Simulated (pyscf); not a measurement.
**Routes from H₂N–SiH₂–Cl (SMILES N[SiH2]Cl) + HF (SMILES F)**

Candidate steps break at most two bonds and form at most two. Each was searched with GFN2-xTB (tblite) first. Optimised with ωB97X-D3(BJ)/def2-SVP in PySCF. Energies: ωB97M-D3(BJ)/def2-TZVP, kcal/mol, from the separated reactants, singlet surface; ΔG‡ with ideal gas, 1 atm, RRHO with modes under 100 cm⁻¹ raised to 100, one conformer, R ln 2 for chiral ones without a mode under 150 cm⁻¹.

| products | type | ΔE‡ | ΔE | ΔG‡ 298 K | ΔG‡ 900 K | ν‡ (cm⁻¹) |
|---|---|---|---|---|---|---|
| NH₃ + F–SiH₂–Cl | four-centre exchange | 10.5 | -18.6 | 20.8 | 43.3 | 793i |
| H₂N–SiH(F)–Cl + H₂ | four-centre exchange | 22.1 | -32.0 | 31.4 | 52.6 | 1044i |
| H₂N–SiH₂–Cl + HF | four-centre exchange | 30.7 | 0.0 | 39.2 | 59.9 | 1686i |

Row 1: On the reactant side the descent ends in a complex, 7.0 kcal/mol under the separated species and 17.5 kcal/mol under the saddle at ωB97X-D3(BJ)/def2-TZVP. On the product side the descent ends in an adduct with a N–Si contact, 4.4 kcal/mol under the separated species and 32.8 kcal/mol under the saddle at ωB97X-D3(BJ)/def2-TZVP. Row 3: A hydrogen on N changes places with that of HF, so the products are the same species as the reactants. On the reactant side the descent ends in a complex, 7.0 kcal/mol under the separated species and 37.8 kcal/mol under the saddle at ωB97X-D3(BJ)/def2-TZVP. On the product side the descent ends in a bound adduct, 8.9 kcal/mol under the separated species and 39.7 kcal/mol under the saddle at ωB97X-D3(BJ)/def2-TZVP. 

Candidates for which no direct saddle was found, with how the search ended (this doesn't prove that none exists):
- H₂N–SiH₂–F + HCl: saddle search did not converge

Plain bond fissions and candidates not yet searched are not listed, and one of them may be faster. Each barrier is that of the saddle found; lower ones may exist.
